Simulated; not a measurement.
Pulling on the C1–H3 bond in C2H2 (SMILES C#C) (multiplicity 1 held, fragments rigid). Energies count from the point at 1.063 Å.
Geometry at that point (charge 0, multiplicity 1):
```xyz
4

C      0.0000     0.0000    -0.5984
C      0.0000     0.0000     0.5984
H      0.0000     0.0000    -1.6611
H      0.0000     0.0000     1.6611
```

R- and RO- levels are restricted; in cc, def2 and unpolarised 6-31G sets they are followed outwards from rest. Unrestricted levels (U-) break spin symmetry where that is lower. Curves can end on different states.

Correlated levels freeze the cores.

The values were computed with Gaussian orbitals. Each number belongs to the level named beside it.

Energies in kcal/mol.

```
R (Å)  R-HF/cc-pVDZ  U-HF/cc-pVDZ  U-CCSD(T)/cc-pVDZ  R-CCSDT/cc-pVDZ  R-CCSDT(Q)/cc-pVDZ
-----  ------------  ------------  -----------------  ---------------  ------------------
0.850          35.3          35.3               37.9             37.9                37.9
0.956           7.2           7.2                8.6              8.6                 8.6
1.063           0.0           0.0                0.0              0.0                 0.0
1.169           4.6           4.6                3.1              3.1                 3.1
1.275          15.7          15.7               12.4             12.4                12.4
1.435          37.8          37.8               31.5             31.5                31.5
1.594          62.0          62.0               52.2             52.1                52.0
1.860    (withheld)          88.8               85.0             82.5                82.3
2.125    (withheld)          99.7              109.4            104.6               104.3
2.444    (withheld)         104.4              125.5            120.1               119.7
2.869         198.9         106.2              131.5            128.5               128.1
3.401         226.4         106.7              132.6            130.8               130.8
```

Task: What belongs in the gaps?

Result: 
- 2.125, R-HF/cc-pVDZ: 134.0
- 2.444, R-HF/cc-pVDZ: 166.5
- 1.860, R-HF/cc-pVDZ: 100.6

Doubts at one or more of the structures used: a restricted determinant that unrestricted orbitals would lower (R-HF/cc-pVDZ, R-CCSDT/cc-pVDZ, R-CCSDT(Q)/cc-pVDZ); a spin-contaminated determinant (U-HF/cc-pVDZ, U-CCSD(T)/cc-pVDZ); T1 above 0.05 (U-CCSD(T)/cc-pVDZ, R-CCSDT/cc-pVDZ, R-CCSDT(Q)/cc-pVDZ); the program's own flag: large difference (U-CCSD(T)/cc-pVDZ); other coupled-cluster roots lie near (R-CCSDT/cc-pVDZ, R-CCSDT(Q)/cc-pVDZ).
